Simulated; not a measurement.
C5H8O can be A, `C=C=C(C)OC`, or B, `C=CC1(C)CO1`.

Isolated molecules relaxed with PBE0-D4/def2-TZVP; ΔE leaves out vibrations. CCSD(T)/CBS adds triple-zeta CCSD(T) − MP2 to the extrapolated MP2 energy (def2 sets, frozen cores). DFT in def2-TZVPP. B3LYP here is the variant with VWN-RPA as its local correlation; programs differ in this. Each species was taken in one conformer, which may not be the lowest.

(1) Which is lower in electronic energy at CCSD(T)/CBS, and by how much? (Best estimate.)

(2) Give E(B) − E(A) in kJ/mol with PBE0-D4, B3LYP-D4, MP2/def2-TZVPP, HF/def2-TZVPP, r2SCAN-D4, CCSD/def2-TZVPP, PBE-D4. (Estimate.)

Largest T1 diagnostic: 0.012.

Results:

(1) The program gave: B, by 56.6 kJ/mol.

(2) Computed: PBE0-D4 -56.0, B3LYP-D4 -36.3, MP2/def2-TZVPP -66.6, HF/def2-TZVPP -42.7, r2SCAN-D4 -49.4, CCSD/def2-TZVPP -55.8, PBE-D4 -47.6. None reverses the order clearly.

The D4 term adds −3.2 kJ/mol with B3LYP and −1.5 kJ/mol with PBE0; it sums over pairs of atoms, weighted by their polarisabilities, and B3LYP, whose exchange is more repulsive, gets the larger term. From PBE to PBE0 (25 % exact exchange), in def2-TZVPP and without D4, E(B) − E(A) moves by −8.7 kJ/mol.

Wall times of runs on species here (14 atoms): PBE-D4/def2-TZVPP single point (2 runs), 2.6 s each; CCSD(T)/def2-TZVPP single point (2 runs), 7.9 to 9.2 min each. They ran on 4 threads of Intel Xeon Platinum 8375C or Intel Xeon Platinum 8488C. The hosts were shared with other jobs. The program was a development build.
